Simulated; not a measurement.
## Energy of B (space group No. 141) less that of α-phase B, by level of theory

The No. 141 structure is hypothetical: boron placed on the sites of β-Sn, with two atoms in the primitive cell. No measured value is used here.

| level (code) | value (meV/atom) |
|---|---|
| PBE | 966 |
| PBEsol | 973 |
| PBE-D3(BJ) | 956 |
| r²SCAN | ? |

**Question.** Fill in the missing entries.

**Answer.** 
- r²SCAN, value (meV/atom): 1007

Each level is taken at its own relaxed cell. The program's density-functional and Hartree–Fock values are scalar-relativistic unless marked +SOC, with PAW data made under PBE.
